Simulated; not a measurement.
# Abstraction of Cl: C4H9Cl + MgCl → C4H9 + MgCl2

Species: C4H9Cl (1-chlorobutane) `CCCCCl`, singlet; MgCl, doublet; C4H9 (1-butyl radical) `[CH2]CCC`, doublet; MgCl2 `[Cl][Mg][Cl]`, singlet. A radical takes Cl: the energy is the difference in strength between the C–Cl bond broken and the Mg–Cl bond made.

Shapes, held fixed at every level: PBE0-D4/def2-TZVP. Flexible molecules stand in one conformer, not always the lowest. Programs: an electronic-structure code. The zero-point and thermal change to 298 K, harmonic and unscaled (PBE0-D4/def2-TZVP), is -10.6 kJ/mol.

```json
{"level": "MP2/def2-TZVPP", "kind": "perturbation theory", "ΔH(298 K) (kJ/mol)": "-89.0", "core time (sum over the molecules)": "–"}
{"level": "HF/def2-SVP", "kind": "Hartree–Fock", "ΔH(298 K) (kJ/mol)": "-147.8", "core time (sum over the molecules)": "–"}
{"level": "r2SCAN-D4/def2-TZVPP", "kind": "meta-GGA", "ΔH(298 K) (kJ/mol)": "-116.2", "core time (sum over the molecules)": "54 s"}
{"level": "B3LYP-D4/def2-TZVPP", "kind": "global hybrid", "ΔH(298 K) (kJ/mol)": "-105.6", "core time (sum over the molecules)": "59 s"}
{"level": "PBE0-D4/def2-TZVPP", "kind": "global hybrid", "ΔH(298 K) (kJ/mol)": "-95.4", "core time (sum over the molecules)": "44 s"}
{"level": "r2SCAN0-D4/def2-TZVPP", "kind": "global hybrid", "ΔH(298 K) (kJ/mol)": "-118.2", "core time (sum over the molecules)": "71 s"}
{"level": "B2PLYP/def2-TZVPP", "kind": "double hybrid", "ΔH(298 K) (kJ/mol)": "-108.7", "core time (sum over the molecules)": "71 s"}
```

B2PLYP/def2-TZVPP gives ΔH(298 K) = -108.7 kJ/mol; the levels span -147.8 to -89.0. The median of the levels is -108.7. No measured value is set beside it here. Open shells run unrestricted. Outer-core shells of Mg are correlated in most correlated rows, in sets that cover them unevenly. Core time is wall time times threads, on shared x86 and Arm servers, and rough.

Time and hardware: 32 timed runs behind this (inputs of 2 to 14 atoms) needed 0.35 s to 2.7 min of wall time each (median 2.7 s), on 2 to 4 threads of Arm Neoverse V1 or Intel Xeon 6975P-C (where recorded). Of these: PBE0-D4/def2-TZVPP single point (4 runs), 0.65 to 4.6 s each; r2SCAN-D4/def2-TZVPP single point (4 runs), 1.2 to 6.5 s each; r2SCAN0-D4/def2-TZVPP single point (4 runs), 1.1 to 7.5 s each; PBE0-D4/def2-TZVP vibrational analysis (4 runs), 5.5 s to 2.7 min each. The times give a sense of scale, and aren't a controlled comparison. Some hosts were shared with other jobs. The program was a development build.
